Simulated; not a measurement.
## Nudged elastic band run: C$_{2}$H$_{4}$ClN

The input (input.yaml):

```yaml
crystal:
  periodic: [false, false, false]
  atoms:
    - { symbol: "N", position_ang: [-0.671852, 1.538957, -0.220598] }
    - { symbol: C, position_ang: [0.074585, 0.704155, 0.384604] }
    - { symbol: C, position_ang: [0.322385, -0.756622, 0.069934] }
    - { symbol: Cl, position_ang: [-0.589856, -1.333938, -1.362503] }
    - { symbol: H, position_ang: [-1.127163, 1.05416, -1.022472] }
    - { symbol: H, position_ang: [0.645865, 1.051783, 1.277305] }
    - { symbol: H, position_ang: [0.035391, -1.387533, 0.937009] }
    - { symbol: H, position_ang: [1.402745, -0.927963, -0.119078] }
basis:
  gaussian: { orbitals: def2-SVP }
hamiltonian:
  xc: pbe
  dispersion: d4
neb:
  order_check: false
  images: 9
  f_tol: 0.05
  max_iterations: 60
  final_atoms:
    - { symbol: "N", position_ang: [-0.75862774, 1.53884407, 0.21127298] }
    - { symbol: C, position_ang: [0.21587038, 0.74171685, -0.00658177] }
    - { symbol: C, position_ang: [0.18992177, -0.76584094, 0.03494895] }
    - { symbol: Cl, position_ang: [0.89724289, -1.45663353, -1.4766595] }
    - { symbol: H, position_ang: [-1.62502252, 0.99819293, 0.40501043] }
    - { symbol: H, position_ang: [1.2105661, 1.18090622, -0.24392005] }
    - { symbol: H, position_ang: [-0.84398439, -1.15111641, 0.14233899] }
    - { symbol: H, position_ang: [0.80613352, -1.14307019, 0.87779098] }
  initial_path:
    images:
      - { positions_ang: [[-0.671852, 1.538957, -0.220598], [0.074585, 0.704155, 0.384604], [0.322385, -0.756622, 0.069934], [-0.589856, -1.333938, -1.362503], [-1.127163, 1.05416, -1.022472], [0.645865, 1.051783, 1.277305], [0.035391, -1.387533, 0.937009], [1.402745, -0.927963, -0.119078]] }
      - { positions_ang: [[-0.68844664, 1.51883945, -0.18411064], [0.10098249, 0.70787341, 0.35673984], [0.30580105, -0.75731913, 0.06165659], [-0.45219591, -1.30933414, -1.41151373], [-1.21615978, 1.02319063, -0.90573803], [0.73843385, 1.08370686, 1.1561805], [-0.07271785, -1.35626837, 0.88442494], [1.37640278, -0.96768972, -0.01343847]] }
      - { positions_ang: [[-0.70504128, 1.4987219, -0.14762329], [0.12737999, 0.71159182, 0.32887568], [0.2892171, -0.75801625, 0.05337918], [-0.31453581, -1.28473028, -1.46052445], [-1.30515656, 0.99222126, -0.78900406], [0.8310027, 1.11563072, 1.035056], [-0.18082669, -1.32500373, 0.83184088], [1.35006056, -1.00741645, 0.09220106]] }
      - { positions_ang: [[-0.72163592, 1.47860435, -0.11113593], [0.15377748, 0.71531024, 0.30101151], [0.27263316, -0.75871338, 0.04510177], [-0.17687572, -1.26012641, -1.50953518], [-1.39415334, 0.96125189, -0.67227008], [0.92357155, 1.14755458, 0.9139315], [-0.28893554, -1.2937391, 0.77925683], [1.32371834, -1.04714317, 0.19784059]] }
      - { positions_ang: [[-0.73823056, 1.4584868, -0.07464858], [0.18017497, 0.71902865, 0.27314735], [0.25604921, -0.75941051, 0.03682435], [-0.03921562, -1.23552255, -1.55854591], [-1.48315012, 0.93028252, -0.55553611], [1.01614039, 1.17947844, 0.792807], [-0.39704438, -1.26247447, 0.72667277], [1.29737611, -1.08686989, 0.30348012]] }
      - { positions_ang: [[-0.7548252, 1.43836925, -0.03816122], [0.20657246, 0.72274706, 0.24528319], [0.23946526, -0.76010763, 0.02854694], [0.09844447, -1.21091869, -1.60755664], [-1.5721469, 0.89931315, -0.43880214], [1.10870924, 1.21140231, 0.6716825], [-0.50515323, -1.23120983, 0.67408871], [1.27103389, -1.12659661, 0.40911965]] }
      - { positions_ang: [[-0.75558571, 1.45846422, 0.01172562], [0.20843205, 0.72654102, 0.1949102], [0.22955656, -0.7612543, 0.02982734], [0.25820415, -1.26006166, -1.58137721], [-1.58272202, 0.91908911, -0.27003963], [1.12908061, 1.20530309, 0.48856199], [-0.57291946, -1.21519115, 0.56773877], [1.17805382, -1.12989133, 0.50285392]] }
      - { positions_ang: [[-0.75634622, 1.47855918, 0.06161246], [0.21029163, 0.73033498, 0.1445372], [0.21964787, -0.76240096, 0.03110774], [0.41796384, -1.30920463, -1.55519778], [-1.59329715, 0.93886506, -0.10127711], [1.14945199, 1.19920387, 0.30544148], [-0.6406857, -1.19917246, 0.46138882], [1.08507374, -1.13318604, 0.59658818]] }
      - { positions_ang: [[-0.75710673, 1.49865414, 0.1114993], [0.21215121, 0.73412894, 0.09416421], [0.20973917, -0.76354762, 0.03238815], [0.57772352, -1.35834759, -1.52901836], [-1.60387227, 0.95864102, 0.0674854], [1.16982336, 1.19310466, 0.12232097], [-0.70845193, -1.18315378, 0.35503888], [0.99209367, -1.13648076, 0.69032245]] }
      - { positions_ang: [[-0.75786723, 1.51874911, 0.16138614], [0.21401079, 0.73792289, 0.04379122], [0.19983047, -0.76469428, 0.03366855], [0.73748321, -1.40749056, -1.50283893], [-1.61444739, 0.97841697, 0.23624791], [1.19019473, 1.18700544, -0.06079954], [-0.77621816, -1.1671351, 0.24868893], [0.89911359, -1.13977548, 0.78405672]] }
      - { positions_ang: [[-0.75862774, 1.53884407, 0.21127298], [0.21587038, 0.74171685, -0.00658177], [0.18992177, -0.76584094, 0.03494895], [0.89724289, -1.45663353, -1.4766595], [-1.62502252, 0.99819293, 0.40501043], [1.2105661, 1.18090622, -0.24392005], [-0.84398439, -1.15111641, 0.14233899], [0.80613352, -1.14307019, 0.87779098]] }
```

Run as:

```bash
$ dft run input.yaml --threads 1 --pin off --max-ram 2048MiB --backend cpu --events-out ev --progress --plain --runs-dir out
```

Output, in part (warnings, iteration lines, the closing report on the highest movable image, with atoms numbered from 0):

```
NEB end point (image 0): max|allowed force component| = 5.214e-3 eV/Å (the criterion of neb.relax_end_points is 1.000e-2)
NEB end point (image 10): max|allowed force component| = 5.426e-3 eV/Å (the criterion of neb.relax_end_points is 1.000e-2)
NEB iter   1: max|band force component| = 3.269e0 eV/Å  barrier→ = 0.5949 eV  barrier← = 0.4803 eV  Δτ_max = 0.0656 Å  (295 SCF iters)
NEB iter   2: max|band force component| = 1.616e0 eV/Å  barrier→ = 0.2631 eV  barrier← = 0.1485 eV  Δτ_max = 0.0364 Å  (274 SCF iters)
NEB iter   3: max|band force component| = 6.256e-1 eV/Å  barrier→ = 0.2037 eV  barrier← = 0.0891 eV  Δτ_max = 0.0697 Å  (274 SCF iters)
NEB iter   4: max|band force component| = 6.098e-1 eV/Å  barrier→ = 0.2156 eV  barrier← = 0.1010 eV  Δτ_max = 0.0467 Å  (269 SCF iters)
NEB iter   5: max|band force component| = 1.392e-1 eV/Å  barrier→ = 0.1897 eV  barrier← = 0.0751 eV  CI = image 6  Δτ_max = 0.0500 Å  (273 SCF iters)
NEB iter   6: max|band force component| = 9.893e-2 eV/Å  barrier→ = 0.1916 eV  barrier← = 0.0770 eV  CI = image 6  Δτ_max = 0.0220 Å  (276 SCF iters)
NEB iter   7: max|band force component| = 4.768e-2 eV/Å  barrier→ = 0.1919 eV  barrier← = 0.0774 eV  CI = image 6  Δτ_max = 0.0000 Å  (526 SCF iters)
Total energy: -16134.79481798 eV, -592.9427730040 hartree
Atom 0 at    -0.795016     1.493217    -0.006505 Å, force    -0.003165     0.017556     0.010872 eV/Å
Atom 1 at     0.217909     0.746565     0.210494 Å, force    -0.000601    -0.032297    -0.008588 eV/Å
Atom 2 at     0.276015    -0.765490     0.084450 Å, force    -0.001897     0.024240    -0.000306 eV/Å
Atom 3 at     0.217225    -1.270554    -1.653509 Å, force     0.002369    -0.000112     0.004293 eV/Å
Atom 4 at    -1.605190     0.913288    -0.304649 Å, force     0.003301    -0.006884    -0.002744 eV/Å
Atom 5 at     1.167124     1.241776     0.514150 Å, force     0.000627     0.002629    -0.004307 eV/Å
Atom 6 at    -0.593611    -1.236312     0.585728 Å, force    -0.000516    -0.002357    -0.002288 eV/Å
Atom 7 at     1.207643    -1.179492     0.514042 Å, force    -0.000118    -0.002775     0.003066 eV/Å
Dipole moment:     0.061888    -0.313567     0.283374 e Å
```

It converged. A vibrational analysis at the climbing image gives one clearly imaginary mode, 142i cm⁻¹: a first-order saddle point.

Final band (atoms are numbered from 1 in the order of the input):

```
image  path coordinate (Å)  energy (eV)  dihedral N1–C2–C3–Cl4 (°)
    0                 0.00        0.000                          0
    1                 0.32        0.014                         12
    2                 0.64        0.051                         24
    3                 0.96        0.102                         36
    4                 1.28        0.150                         48
    5                 1.60        0.183                         60
    6                 1.92        0.192                         71
    7                 2.30        0.177                         85
    8                 2.68        0.149                         99
    9                 3.06        0.124                        114
   10                 3.44        0.115                        129
```

The run took 2.8 min on 1 thread of Intel(R) Xeon(R) Processor @ 2.70GHz (shared host), peak memory 0.12 GiB.
